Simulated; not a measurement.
P₂, closed-shell singlet (the spin of the measured ground state), most abundant isotopes (30.9738 and 30.9738 u). Constants from fifth-degree fits in 1/R to seven points on the lowest solution found; no spin–orbit coupling, no relativity up to Kr; ω_e x_e and α_e move by some per cent with the fit.

Correlated levels freeze the cores.

Run with an electronic-structure code. Each number belongs to the level named beside it.

Total energies (hartree; each atom in its lowest state at that level) and vibrational constants (cm⁻¹):

```
level               E(P2) at r_e         E(P)  ω_e  ω_e x_e
------------------  ------------  -----------  ---  -------
PBE/def2-TZVPP       -682.399854  -341.102992  782      2.4
B3LYP/def2-TZVPP     -682.745610  -341.280585  811      2.4
wB97M-V/def2-TZVPP   -682.673393  -341.241421  861      2.2
CCSD(T)/def2-QZVPP   -681.835883  -340.829047  783      2.7
```

**Question.** Work out D_e and D₀ in eV.

**Answer.** 
D_e = E(P) + E(P) − E(molecule), times 27.2114 eV; D₀ = D_e − (ω_e/2 − ω_e x_e/4)/8065.54.
- PBE/def2-TZVPP: D_e = 5.275, zero point 0.048, D₀ = 5.227 eV, 0.19 eV from the measured value
- B3LYP/def2-TZVPP: D_e = 5.019, zero point 0.050, D₀ = 4.969 eV, -0.06 eV from the measured value
- wB97M-V/def2-TZVPP: D_e = 5.185, zero point 0.053, D₀ = 5.132 eV, 0.10 eV from the measured value
- CCSD(T)/def2-QZVPP: D_e = 4.838, zero point 0.048, D₀ = 4.789 eV, -0.24 eV from the measured value
Measured D₀ = 5.033 eV [from 0 K enthalpies of formation in NIST CCCBDB]; it holds the spin–orbit terms that these runs lack.

Doubts at one or more of the structures used: a restricted determinant that unrestricted orbitals would lower (CCSD(T)/def2-QZVPP).
